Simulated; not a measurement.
## fcc Mn (model structure)

Level of theory: r²SCAN (PAW).

Numerical settings: plane-wave cutoff 500 eV, 28×28×20 k mesh (along the axes of the cell as run), Fermi–Dirac smearing 0.1 eV, magnetic order afm, spin-polarised with opposed moments, scalar-relativistic PAW data made under PBE.

Cell (relaxed at this level):

```cif
data_Mn2
_chemical_formula_sum 'Mn2'
_space_group_name_H-M_alt 'P 1'
_space_group_IT_number 1
_cell_length_a 3.10236
_cell_length_b 3.10236
_cell_length_c 3.09852
_cell_angle_alpha 90.000
_cell_angle_beta 90.000
_cell_angle_gamma 90.000
loop_
_space_group_symop_operation_xyz
  'x, y, z'
loop_
_atom_site_label
_atom_site_type_symbol
_atom_site_fract_x
_atom_site_fract_y
_atom_site_fract_z
_atom_site_occupancy
Mn1 Mn 0.00000 0.00000 0.00000 1
Mn2 Mn 0.50000 0.50000 0.50000 1
```

```yaml
band_gap: zero (no gap)
```

Note: the magnetic order was assumed, not searched for or taken from measurement.

Static lattice: no zero-point or thermal effects.

A model structure was made by putting elements into a prototype or built by hand; it is no filed structure, need not be a known phase, and can be a saddle point held by its symmetry.

The program is a quantum-chemistry and plane-wave code.
